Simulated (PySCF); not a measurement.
## Dipole moment and polarisability of ethynylcyclobutane

Compound: ethynylcyclobutane, C6H8.
Cartesian coordinates in Å at the GFN2-xTB level; atoms count from 1:
```xyz
14
C6H8 angstrom
C      2.8310   -0.3348   -0.2675
C      1.6507   -0.2888   -0.4635
C      0.2232   -0.2175   -0.6462
C     -0.4537    1.1086   -0.2298
C     -1.4833    0.3123    0.5844
C     -0.6385   -0.9566    0.4031
H      3.8677   -0.3813   -0.1147
H     -0.0287   -0.5083   -1.6690
H     -0.8478    1.7118   -1.0450
H      0.1949    1.7266    0.3881
H     -1.6312    0.6394    1.6114
H     -2.4524    0.2480    0.0933
H     -1.1645   -1.8379    0.0420
H     -0.0683   -1.2219    1.2913
```

Level: B3LYP/def2-SVPD (PySCF), static field, nuclei fixed, core orbitals frozen in the response. The polarisability tensor in these axes (au):

```
x   86.66 -3.02 -2.02
y   -3.02 59.83 -1.00
z   -2.02 -1.00 56.01
```

What are the eigenvalues, a third of the trace, and Δα (Δα² = ½Σ(αi − αj)² over the three pairs)?

Principal values 55.52, 59.86 and 87.11 au; mean 67.50 au = 10.00 Å³ = 11.13 × 10⁻⁴⁰ C²·m²/J; Δα = 29.66 au (44 % of the mean).

What is the dipole moment, and where does it point?

(-0.91, 0.10, 0.05) D, 0.91 D in size, pointing from the negative to the positive side. Measured along this direction, the outermost atoms are H7 at the negative end and H12 at the positive end.

In TDDFT the mean static polarisability is Σ f/ω² over all singlet excitations (ω in hartree). How much of it do the 8 lowest give? Their energies (eV) and oscillator strengths: 6.50, 0.0003; 6.64, 0.0025; 6.64, 0.0078; 7.05, 0.0322; 7.11, 0.0488; 7.55, 0.0245; 7.57, 0.0001; 7.58, 0.0471.

They add up to 2.30 au, 3.4 % of the 67.50 au; the largest single term is 0.71 au, from the state at 7.11 eV. Terms in order: 0.01, 0.04, 0.13, 0.48, 0.71, 0.32, 0.00, 0.61 au. Higher excitations give the rest. The strengths listed sum to 0.163.

What would n − 1 = 2πNα be for an ideal gas of these molecules at 350 K and 1 atm, electronic part alone?

N = p/kT = 2.0968 × 10¹⁹ cm⁻³, so n − 1 = 2π × N × 10.00 × 10⁻²⁴ cm³ = 1318 × 10⁻⁶ at long wavelengths.

Rayleigh depolarisation ratio (linearly polarised light, static tensor)?

ρ = 3Δα²/(45ᾱ² + 4Δα²) = 2638.5/(205008 + 3518.0) = 0.0127.

What molar refraction does this α imply?

Lorentz–Lorenz: R = (4π/3)N_A α = 2.5225 cm³/(mol·Å³) × 10.00 Å³ = 25.2 cm³/mol, in the limit of long wavelengths.

Find the Langevin capture rate constant for H3O+ (19.018 u) meeting this molecule (80.063 u), k = 2.342 × 10⁻⁹ cm³/s × √(α in Å³ / reduced mass in u).

The reduced mass is 15.37 u, so k = 1.89 × 10⁻⁹ cm³/s. The formula leaves out the permanent dipole, which adds to the capture rate.

The structure is a single GFN2-xTB conformer in the gas phase; no vibrational or solvent corrections.

Timing: the TDDFT B3LYP/def2-SVPD run behind this (14 atoms in its input) took 22 s of wall time on one thread (processor not recorded).
